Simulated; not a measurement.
Input file:

```yaml
crystal:
  periodic: [false, false, false]
  atoms:
    - {symbol: Cu, position_ang: [0.000000, 0.000000, 0.000000]}
    - {symbol: H, position_ang: [0.000000, 0.000000, -1.531400]}
    - {symbol: H, position_ang: [0.000000, 0.000000, 1.531400]}
basis:
  gaussian: {orbitals: def2-TZVPP}
total_charge: 1
magnetization: {spin_polarized: true, initial_magnetization: 2}
hamiltonian: {xc: {name: PBE}}
correlation: {method: rpa, electrons: outside_noble_gas}
```

```sh
$ dft run in.yaml --threads 1 --pin off --events-out ev --progress --plain --max-ram 4096MiB --backend cpu
```

Output:

```
613 factors; integrals over basis functions are off by at most 1.1e-3 eV
mean field evaluation 1: about -44620.0175 eV, gradient 1.5e2 eV
mean field evaluation 2: about -44620.0156 eV, gradient 1.5e2 eV
mean field evaluation 4: about -44639.5085 eV, gradient 8.5e1 eV
mean field evaluation 8: about -44654.3480 eV, gradient 3.8e0 eV
mean field evaluation 16: about -44654.3720 eV, gradient 1.1e-4 eV
mean field evaluation 32: about -44654.1746 eV, gradient 1.1e1 eV
mean field evaluation 64: about -44583.2224 eV, gradient 6.4e1 eV
mean field -44654.37202455 eV, -1641.0179040816 hartree, gradient 5.4e-6 eV, S^2 2.006764; 3 other end points of the search recorded, 0 dependent functions left out
9 core orbitals not correlated: weight in the atoms' cores, before any rotation towards them, 1.000 or more for the frozen orbitals, at most 0.000 for the correlated occupied ones
reference -44617.08845907 eV, -1639.6477583219 hartree; 7, 5 occupied and 76, 78 virtual orbitals, 613 factors
Total energy: -44634.47466443 eV, -1640.2866895842 hartree
```

Ran on 1 thread of AMD EPYC 7R13, shared host: 4.8 s wall, 0.19 GiB peak host memory.
